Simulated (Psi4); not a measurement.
# BNH6 (SMILES [BH3-][NH3+]): HF/3-21G

What is the energy change on altering one bond length of BNH6 at HF/3-21G? 

The calculation is run with Psi4 1.11.

1 further run of the same task is left out (set aside as unsound or not needed).

## Step 1: Starting point

BNH6: 8 atoms, total charge 0, spin state singlet. As SMILES, `[BH3-][NH3+]`. Geometry: relaxed at PBE0-D4/def2-TZVP.

Bond lengths: B1–N2 1.639 Å, B1–H3 1.212 Å, B1–H4 1.212 Å, B1–H5 1.212 Å, N2–H6 1.015 Å, N2–H7 1.015 Å, N2–H8 1.015 Å. Some angles: B1–N2–H6 110.9°, B1–N2–H7 110.9°, B1–N2–H8 110.9°, N2–B1–H3 105.3°, N2–B1–H4 105.3°, N2–B1–H5 105.3°, H6–N2–H7 108.0°, H6–N2–H8 108.0°, H7–N2–H8 108.0°, H3–B1–H4 113.3°.

## Step 2: Energy and forces at HF/3-21G

The input, calc.py:

```python
import psi4

psi4.set_memory(1600000000)
psi4.set_num_threads(1)
psi4.core.set_output_file('psi4.out', False)

molecule = psi4.geometry("""
0 1
B     -0.36150461     0.47394331    -1.46529364
N      0.39022844    -0.48206913     1.38271261
H     -0.14777658    -1.37647651    -2.79868439
H     -2.51824903     1.22775506    -1.29861979
H      1.14215047     2.12896545    -1.96229161
H      0.26607344     0.95809115     2.64315993
H      2.18565724    -1.15518958     1.42731014
H     -0.78234662    -1.88311208     1.96626003
units bohr
symmetry c1
no_reorient
no_com
""")

psi4.set_options({
    'basis': '3-21G',
    'puream': True,
    'e_convergence': 1e-09,
    'd_convergence': 1e-08,
    'scf_type': 'pk',
})

e = psi4.gradient('scf')
print('gradient / Eh bohr^-1')
print(e.np.round(6))
```

Launch:

```sh
$ python calc.py
```

psi4.out:

```text
[...]
  Running in c1 symmetry.
[...]
  Nuclear repulsion =   40.754562780604559
[...]
  Multiplicity = 1
[...]
  Nalpha       = 9
  Nbeta        = 9
[...]
    Number of basis functions: 30
[...]
   @RHF iter   1:   -82.11027692300502   -6.30536e-01   9.15721e-03 ADIIS/DIIS
[...]
   @RHF iter  10:   -82.16483300286976   -2.70006e-13   2.53502e-09 DIIS
[...]
    Orbital Energies [Eh]
    ---------------------
    Doubly Occupied:
       1A    -15.575186     2A     -7.477850     3A     -1.255232
       4A     -0.729911     5A     -0.729874     6A     -0.711444
       7A     -0.507207     8A     -0.402514     9A     -0.402495
[...]
  @RHF Final Energy:   -82.16483300286976
   => Energetics <=
    Nuclear Repulsion Energy =             40.7545627806045587
    One-Electron Energy =                -190.2553656409153291
    Two-Electron Energy =                  67.3359698574410288
    Total Energy =                        -82.1648330028697558
[...]
 Multipole Moments:
 ------------------------------------------------------------------------------------
     Multipole            Electronic (a.u.)      Nuclear  (a.u.)        Total (a.u.)
 ------------------------------------------------------------------------------------
 L = 1.  Multiply by 2.5417464519 to convert [e a0] to [Debye]
 Dipole X            :         -0.4971733            1.0695849            0.5724116
 Dipole Y            :          0.3769158           -1.1047339           -0.7278181
 Dipole Z            :         -0.1614000            2.3296544            2.1682544
 Magnitude           :                                                    2.3576898
[...]
  -Total Gradient:
     Atom            X                  Y                   Z
    ------   -----------------  -----------------  -----------------
       1        0.003949994406    -0.004980586158     0.014895419951
       2       -0.007274457971     0.009226189509    -0.027377885816
       3        0.000271348666    -0.000951505084     0.000210036611
       4       -0.000631257463     0.000039485387     0.000787122262
       5        0.000747680023     0.000373419551     0.000543131581
       6        0.000755009015     0.000040044157     0.004122053159
       7        0.002249719191    -0.001595651073     0.003207497719
       8       -0.000068035867    -0.002151396289     0.003612624533
[...]
```

The script printed:

```text
gradient / Eh bohr^-1
[[ 3.9500e-03 -4.9810e-03  1.4895e-02]
 [-7.2740e-03  9.2260e-03 -2.7378e-02]
 [ 2.7100e-04 -9.5200e-04  2.1000e-04]
 [-6.3100e-04  3.9000e-05  7.8700e-04]
 [ 7.4800e-04  3.7300e-04  5.4300e-04]
 [ 7.5500e-04  4.0000e-05  4.1220e-03]
 [ 2.2500e-03 -1.5960e-03  3.2070e-03]
 [-6.8000e-05 -2.1510e-03  3.6130e-03]]
```

It took 1.5 s on 1 thread of Intel Xeon Platinum 8375C at 2.90GHz (Ice Lake), shared host; peak memory 0.18 GiB.

## Step 3: The distorted shape: the energy at HF/3-21G

The input, job.json:

```json
{
  "schema_name": "qcschema_input",
  "schema_version": 1,
  "molecule": {
    "schema_name": "qcschema_molecule",
    "schema_version": 2,
    "symbols": ["B", "N", "H", "H", "H", "H", "H", "H"],
    "geometry": [-0.46836106, 1.39909086, -0.79864361, 0.28337199, 0.44307842, 2.04936263, -0.14777658, -1.37647651, -2.79868439, -2.62510549, 2.15290261, -0.63196977, 1.03529402, 3.054113, -1.29564158, 0.15921698, 1.88323869, 3.30980995, 2.07880078, -0.23004203, 2.09396017, -0.88920307, -0.95796453, 2.63291006],
    "molecular_charge": 0,
    "molecular_multiplicity": 1,
    "fix_symmetry": "c1",
    "fix_com": true,
    "fix_orientation": true
  },
  "driver": "energy",
  "model": {
    "method": "hf",
    "basis": "3-21G"
  },
  "keywords": {
    "puream": true,
    "e_convergence": 1e-09,
    "d_convergence": 1e-08,
    "scf_type": "pk",
    "scf_properties": ["MULLIKEN_CHARGES", "LOWDIN_CHARGES", "MAYER_INDICES"]
  }
}
```

Launch:

```sh
$ psi4 --qcschema job.json -n 1 --memory 1600MB
```

stdout:

```text
[...]
  Running in c1 symmetry.
[...]
  Nuclear repulsion =   39.567705259859721
[...]
  Multiplicity = 1
[...]
  Nalpha       = 9
  Nbeta        = 9
[...]
    Number of basis functions: 30
[...]
   @RHF iter   1:   -82.05375883336889   -7.49524e-01   8.32369e-03 ADIIS/DIIS
[...]
   @RHF iter  10:   -82.10063760961874   -2.55795e-13   2.46845e-09 DIIS
[...]
    Orbital Energies [Eh]
    ---------------------
    Doubly Occupied:
       1A    -15.591543     2A     -7.545253     3A     -1.270514
       4A     -0.744380     5A     -0.744311     6A     -0.716301
       7A     -0.515570     8A     -0.427616     9A     -0.322882
[...]
  @RHF Final Energy:   -82.10063760961874
   => Energetics <=
    Nuclear Repulsion Energy =             39.5677052598597214
    One-Electron Energy =                -187.5799480769032925
    Two-Electron Energy =                  65.9116052074248131
    Total Energy =                        -82.1006376096187438
[...]
 Multipole Moments:
 ------------------------------------------------------------------------------------
     Multipole            Electronic (a.u.)      Nuclear  (a.u.)        Total (a.u.)
 ------------------------------------------------------------------------------------
 L = 1.  Multiply by 2.5417464519 to convert [e a0] to [Debye]
 Dipole X            :          1.2745810           -0.7469747            0.5276063
 Dipole Y            :        -14.8811112           14.6227745           -0.2583367
 Dipole Z            :        -11.1042529           13.6627048            2.5584519
 Magnitude           :                                                    2.6250300
[...]
  Mulliken Charges: (a.u.)
   Center  Symbol    Alpha    Beta     Spin     Total
       1     B     2.45833  2.45833  0.00000  0.08335
       2     N     3.93712  3.93712  0.00000 -0.87423
       3     H     0.60095  0.60095  0.00000 -0.20189
       4     H     0.53972  0.53972  0.00000 -0.07944
       5     H     0.53972  0.53972  0.00000 -0.07944
       6     H     0.31105  0.31105  0.00000  0.37790
       7     H     0.30656  0.30656  0.00000  0.38688
       8     H     0.30656  0.30656  0.00000  0.38688
   Total alpha =  9.00000, Total beta =  9.00000, Total charge =  0.00000
[...]
```

The result, in JSON:

```text
{
 "driver": "energy",
 "model": {
  "method": "hf",
  "basis": "3-21G"
 },
 "success": true,
 "return_result": -82.10063760961874,
 "properties": {
  "calcinfo_nbasis": 30,
  "calcinfo_nmo": 30,
  "calcinfo_nalpha": 9,
  "calcinfo_nbeta": 9,
  "calcinfo_natom": 8,
  "nuclear_repulsion_energy": 39.56770525985972,
  "return_energy": -82.10063760961874,
  "scf_one_electron_energy": -187.5799480769033,
  "scf_two_electron_energy": 65.91160520742481,
  "scf_dipole_moment": [0.527606301511014, -0.25833670127961383, 2.558451916115935],
  "scf_total_energy": -82.10063760961874,
  "scf_iterations": 10
 }
}
```

Run time: 1.6 s. Hardware: 1 thread of Intel Xeon Platinum 8375C at 2.90GHz (Ice Lake), shared host; peak memory 0.18 GiB.

## Step 4: What came out

Level: HF/3-21G.

| quantity | value |
| --- | --- |
| first shape: total energy | -82.16483 Eh |
| first shape: dipole moment | 5.99 D |
| first shape: HOMO energy | -10.95 eV |
| first shape: LUMO energy | 5.55 eV |
| first shape: HOMO–LUMO gap | 16.50 eV |
| first shape: largest force on an atom | 1.532 eV/Å |
| distorted shape: total energy | -82.10064 Eh |
| distorted shape: dipole moment | 6.67 D |
| distorted shape: HOMO energy | -8.79 eV |
| distorted shape: LUMO energy | 5.31 eV |
| distorted shape: HOMO–LUMO gap | 14.09 eV |
| energy change with the B1–H3 bond stretched from 1.212 to 1.818 Å | 1.747 eV |

What this shows: With the B1–H3 bond stretched from 1.212 to 1.818 Å the energy rises by 1.75 eV (169 kJ/mol). The first shape isn't relaxed at this level, so the change isn't measured from a minimum. The largest force (first shape) is 1.53 eV/Å: the shape isn't a stationary point for this species at this level.
